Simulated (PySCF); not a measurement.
# Computed spin Hamiltonian

C₆H₅ (doublet state).
Atom-mapped SMILES: `[CH:1]=[C:2]1[CH:3]=[CH:4][CH:5]=[CH:6]1` (hydrogens: H7 on C1; H8 on C3; H9 on C4; H10 on C5; H11 on C6)

Method: UKS B3LYP, pcH-1 on C H, non-relativistic, mean-field spin-orbit, GIAO in PySCF 2.14.0. Isolated species at its GFN2-xTB geometry, gas phase. The geometry wasn't refined by DFT: couplings that depend on bond lengths, twists or pyramidal angles can differ widely from those at the functional's own minimum. No stability test was run, so a lower SCF solution isn't excluded.

| Item | Value |
| --- | --- |
| g1, g2, g3 | 2.00157, 2.00212, 2.00278 |
| g_iso | 2.00216 |
| Form of g | rhombic: the two nearest values differ by 46 % of g3 − g1 |
| ⟨S²⟩ | 0.7646 (exact 0.7500) |
| Total energy | -231.52080 Eh |

Hyperfine couplings atom by atom, in G; T1 to T3 are the principal values of the dipolar part; ρ(0) is the spin density at the nucleus (MHz turned into gauss with g_iso; 10 G = 1 mT):

```json
{"atom": "C1", "isotope": "13C", "a_iso": "110.7", "T1": "-30.6", "T2": "-20.5", "T3": "51.1", "Mulliken spin population": "1.08", "ρ(0) (bohr⁻³)": "0.2758"}
{"atom": "C2", "isotope": "13C", "a_iso": "-5.0", "T1": "-6.8", "T2": "0.8", "T3": "6.0", "Mulliken spin population": "-0.17", "ρ(0) (bohr⁻³)": "-0.0125"}
{"atom": "C3", "isotope": "13C", "a_iso": "17.1", "T1": "-2.0", "T2": "-1.1", "T3": "3.2", "Mulliken spin population": "0.05", "ρ(0) (bohr⁻³)": "0.0426"}
{"atom": "C4", "isotope": "13C", "a_iso": "-1.3", "T1": "-2.3", "T2": "0.8", "T3": "1.5", "Mulliken spin population": "-0.03", "ρ(0) (bohr⁻³)": "-0.0033"}
{"atom": "C5", "isotope": "13C", "a_iso": "-0.1", "T1": "-2.6", "T2": "0.6", "T3": "2.0", "Mulliken spin population": "-0.03", "ρ(0) (bohr⁻³)": "-0.0002"}
{"atom": "C6", "isotope": "13C", "a_iso": "26.4", "T1": "-3.3", "T2": "-2.0", "T3": "5.3", "Mulliken spin population": "0.09", "ρ(0) (bohr⁻³)": "0.0657"}
{"atom": "H7", "isotope": "1H", "a_iso": "13.1", "T1": "-11.8", "T2": "-3.0", "T3": "14.8", "Mulliken spin population": "0.01", "ρ(0) (bohr⁻³)": "0.0082"}
{"atom": "H8", "isotope": "1H", "a_iso": "-1.0", "T1": "-1.7", "T2": "-0.8", "T3": "2.5", "Mulliken spin population": "0.00", "ρ(0) (bohr⁻³)": "-0.0006"}
{"atom": "H9", "isotope": "1H", "a_iso": "1.8", "T1": "-0.4", "T2": "-0.2", "T3": "0.6", "Mulliken spin population": "0.00", "ρ(0) (bohr⁻³)": "0.0012"}
{"atom": "H10", "isotope": "1H", "a_iso": "4.8", "T1": "-0.5", "T2": "-0.2", "T3": "0.6", "Mulliken spin population": "0.01", "ρ(0) (bohr⁻³)": "0.0030"}
{"atom": "H11", "isotope": "1H", "a_iso": "-2.0", "T1": "-1.8", "T2": "-0.6", "T3": "2.5", "Mulliken spin population": "0.00", "ρ(0) (bohr⁻³)": "-0.0012"}
```

The largest Mulliken spin populations are on C1 (+1.08), C2 (-0.17) and C6 (+0.09). C1 is the only atom above +0.15. The positive populations add up to 1.24 and the negative ones to -0.24, together 2S = 1.

Axes: g1 points within 10° of the C1–H7 bond, g2 points within 7° of the C2–C6 bond and g3 is normal to the molecular plane.

Under fast tumbling the dipolar parts average out, and these isotropic splittings remain: 1 × 1H (H7, I = 1/2, 2 lines) with 1.31 mT, 1 × 1H (H10, I = 1/2, 2 lines) with 0.48 mT, 1 × 1H (H11, I = 1/2, 2 lines) with 0.20 mT, 1 × 1H (H9, I = 1/2, 2 lines) with 0.18 mT and 1 × 1H (H8, I = 1/2, 2 lines) with 0.10 mT.

The 13C coupling of C1 (310.1 MHz) shows only in satellite lines or after enrichment, since that isotope makes up about 1.07 % of natural carbon.

The spin density at the nucleus, in bohr⁻³, is negative for C2 (-0.0125), C4 (-0.0033) and H11 (-0.0012), for instance. A restricted open-shell determinant has no negative spin density anywhere; here it arises because α and β orbitals differ (spin polarisation).

Time: 31 s wall (grids of density and orbitals included); peak memory 0.77 GiB. Hardware: one thread, Arm Neoverse V1 (aarch64), on a shared host.
